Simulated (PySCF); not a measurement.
A series of substituents X on one scaffold: allenyl-X. Gas-phase values, no solvent. One relaxed conformer stands for each flexible species; it need not be the lowest. Strings in code marks are SMILES. In the def2 sets, heavy atoms carry core potentials. All members: neutral, multiplicity 1. Level: ωB97X-D3(BJ)/def2-TZVP // PBE0-D3(BJ)/def2-TZVP (PySCF), beside PBE-D3(BJ)/def2-TZVP // PBE0-D3(BJ)/def2-TZVP (PySCF) at the same geometries.  Orbital energies are measured against the vacuum level.

```csv
species,"HOMO, PBE (eV)","HOMO, ωB97X-D3(BJ) (eV)"
`C=C=CC#N`,-7.08,-10.53
`C=C=CCF` (C–C–C–F torsion 120°),-6.67,-10.27
`C=C=C`,-6.55,-10.16
`C=C=[CH][AlH2]` (C–C–Al–H torsion 0°),-6.06,withheld
`C=C=CO` (C–C–O–H torsion 0°),-5.40,-9.04
`C=C=CC=S` (C–C–C–S torsion 180°),-5.20,-8.91
`C=C=CSC` (C–C–S–C torsion 0°),-4.99,-8.37
`C=C=CN` (C–C–N–H torsion 16°),-4.83,-8.38
```

Question: Fit y = a + b·x, y being the HOMO at the first level, to the 7 complete rows by least squares, with x = the PBE value in eV. Give a, b and the rms residual, and predict the withheld value.

Answer: Means of the 7 rows: x̄ = -5.8171, ȳ = -9.38 eV. Σ(x − x̄)² = 5.0727 and Σ(x − x̄)(y − ȳ) = 5.0374, so b = 0.993 and a = ȳ − b·x̄ = -3.604 eV. The rms residual is 0.105 eV. At x = -6.06 the line gives -9.62 eV. The run for `C=C=[CH][AlH2]` (C–C–Al–H torsion 0°) gave -9.52 eV, so the line is off by 0.10 eV, within twice the rms residual.

Codes: PySCF.
